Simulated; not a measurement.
Reaction (substitution at a C–C bond): `C=C1CC1C` + H–F → `C=C1CC1F` + CH₄

Program: an electronic-structure code. Geometries: PBE0-D4/def2-TZVP. ΔE: electronic, gas phase. CCSD(T)/CBS is the MP2 limit (def2-TZVPP, def2-QZVPP) plus CCSD(T) − MP2 in def2-TZVPP, frozen cores. This one scheme is used for every species. DFT in def2-TZVPP. B3LYP here is the variant with VWN-RPA as its local correlation; programs differ in this.

```json
{"level": "B3LYP-D4", "ΔE (kJ/mol)": "36.8"}
{"level": "r2SCAN", "ΔE (kJ/mol)": "34.8"}
{"level": "CCSD(T)/def2-TZVPP", "ΔE (kJ/mol)": "50.8"}
{"level": "MP2/def2-QZVPP", "ΔE (kJ/mol)": "65.2"}
```

Task: What does CCSD(T)/CBS give? (Estimate.)

Result: The calculation gave: +54.8 kJ/mol. The listed levels differ from it by -18.0, -20.0, -4.0, 10.4 kJ/mol.

Largest T1 diagnostic among the species: 0.011.

From PBE to PBE0 (25 % exact exchange), in def2-TZVPP and without D4, ΔE moves by +6.9 kJ/mol. In def2-TZVPP, CCSD(T) changes the Hartree–Fock value by +18.5 kJ/mol (the triples alone add +1.1 kJ/mol) and MP2 changes it by +30.4 kJ/mol.

CCSD(T)/CBS has its own doubt, a few kJ/mol and more with outer-core shells, so smaller differences from it don't rank the levels.

Wall times of runs on species here (2 to 13 atoms): PBE0-D4/def2-TZVPP single point (4 runs), 0.15 to 3.8 s each; CCSD(T)/def2-TZVPP single point (4 runs), 0.25 s to 2.9 min each. They ran on 2 to 4 threads of Arm Neoverse V1 or Intel Xeon Platinum 8259CL (where recorded). Some hosts were shared, so the times are rough. The program was a development build.
